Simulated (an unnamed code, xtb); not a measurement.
## Relative energy of two isomers of C3H2ClF

Structure X: `C#C[C@H](F)Cl`, a singlet. Structure Y: `FC1=C[C@@H]1Cl`, a singlet. Both are isolated molecules in the gas phase, relaxed with r2SCAN-D4/def2-SVP.

Quicker runs give these differences E(Y) − E(X): GFN2-xTB +0.599 eV; HF/STO-3G +0.528 eV (at GFN2-xTB geometries); r2SCAN-D4/def2-SVP//GFN2-xTB +0.337 eV.

**Question.** Estimate E(Y) − E(X) at the level CCSD(T)/def2-SVP + ΔMP2/def2-TZVPP.

**Answer.** Calculated at CCSD(T)/def2-SVP + ΔMP2/def2-TZVPP: E(Y) − E(X) = +0.735 eV, so structure X lies lower.

Level by level:

```tsv
level	geometry	E(Y) − E(X) (eV)	departure from the last row (eV)	job, with rough time for the two
GFN2-xTB	GFN2-xTB	+0.599	−0.137	optimisation
HF/STO-3G	GFN2-xTB	+0.528	−0.207	single point, 0.43 s
r2SCAN-D4/def2-SVP//GFN2-xTB	GFN2-xTB	+0.337	−0.398	single point, 2.1 s
r2SCAN-D4/def2-SVP	r2SCAN-D4/def2-SVP	+0.333	−0.402	optimisation, 30 s
HF/def2-SVP	r2SCAN-D4/def2-SVP	+0.769	+0.034	part of the CCSD(T) run
MP2/def2-SVP	r2SCAN-D4/def2-SVP	+0.611	−0.125	part of the CCSD(T) run
CCSD(T)/def2-SVP	r2SCAN-D4/def2-SVP	+0.633	−0.102	single point
CCSD(T)/def2-SVP + ΔMP2/def2-TZVPP	r2SCAN-D4/def2-SVP	+0.735		single point, 16 s
```

As drawn, Y has 1 C=C, 1 C–C in place of 1 C≡C. Structure X has no ring, Y a 3-membered ring.

The levels shown agree on the order. The largest departure from CCSD(T)/def2-SVP + ΔMP2/def2-TZVPP is that of r2SCAN-D4/def2-SVP, 0.402 eV. The last row adds to CCSD(T) the change of the MP2 difference between the two basis sets, here +0.102 eV.

With harmonic frequencies from r2SCAN-D4/def2-SVP (ideal gas, rigid rotor, one conformer each, 298.15 K, 1 atm): on the last row, ΔE + ΔZPE = +0.749, ΔH = +0.738, ΔG = +0.760 eV.

The correlated steps freeze 9 core orbitals. Codes used: unnamed code, xtb 6.7.1; the last row on 2 threads of Intel(R) Xeon(R) Processor @ 2.70GHz on a shared host.
